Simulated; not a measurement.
A nudged elastic band was laid between two geometries of BClFH + H2 (6 atoms, charge 0, multiplicity 1).

Level of theory: RKS B3LYP-D4/def2-SVP.

| Property | Result |
| --- | --- |
| movable images | 7 |
| climbing image | yes |
| spring | 5.0 eV/Å² |
| optimiser | quadratic models (default) |
| start path | through a guess of the saddle point |
| force threshold | 0.03 eV/Å |
| iteration limit | 60 |
| end points | relaxed |

First end point:

```xyz
6
Properties=species:S:1:pos:R:3
B -0.026 0.499 0.145
Cl -0.079 0.957 1.838
H 1.022 0.340 -0.418
F -1.157 0.342 -0.505
H 0.036 -2.560 0.530
H 0.209 -2.249 1.201
```

Last end point:

```xyz
6
Properties=species:S:1:pos:R:3
B 0.088 -0.316 -0.508
Cl 0.254 -0.168 2.431
H 0.919 0.550 -0.625
F -1.188 0.026 -0.598
H 0.346 -1.492 -0.410
H -0.413 -1.272 2.500
```

What changes between the two ends?

Bonds broken: B1–Cl2, H5–H6. Bonds formed: B1–H5, Cl2–H6. BClFH + H2 becomes BFH2 + ClH.

What energy profile does the band end with?

The forces met the threshold. The highest image is number 4 of 0 to 8, 1.48 eV above the first end and 0.69 eV above the last; the last end lies 0.79 eV above the first. A vibrational analysis at the climbing image gives one clearly imaginary mode, 892i cm⁻¹: a first-order saddle point. The orbitals stay closed-shell, which can raise the energy where a bond breaks towards radicals; this wasn't checked here.

```
image  path coordinate (Å)  energy (eV)  B1–Cl2 (Å)  H5–H6 (Å)  B1–H5 (Å)
    0                 0.00         0.00        1.75       0.76       3.08
    1                 0.53         0.03        1.76       0.76       2.60
    2                 1.06         0.21        1.78       0.76       2.14
    3                 1.59         0.77        1.87       0.80       1.65
    4                 2.11         1.48        2.15       1.07       1.32
    5                 2.65         1.01        2.59       1.56       1.22
    6                 3.18         0.83        2.93       2.06       1.21
    7                 3.71         0.79        2.96       2.65       1.21
    8                 4.24         0.79        2.95       3.02       1.21
```

What is the geometry of the highest image?


```xyz
6
Properties=species:S:1:pos:R:3:forces:R:3
B 0.010 -0.282 0.025 0.00 0.00 0.00
Cl 0.023 0.125 2.135 0.00 0.00 0.00
H 1.055 0.124 -0.396 0.00 0.00 0.00
F -1.168 0.073 -0.475 0.00 0.00 0.00
H 0.070 -1.574 0.265 0.00 0.00 0.00
H 0.015 -1.137 1.238 0.00 0.00 0.00
```

What are the harmonic wavenumbers there?

892i, 267, 558, 769, 951, 1038, 1095, 1286, 1421, 1665, 2144, 2685 cm⁻¹.

The run took 65 s on 1 thread of AMD EPYC 9R45 96-Core Processor (Zen 5) (shared host), peak memory 0.13 GiB.
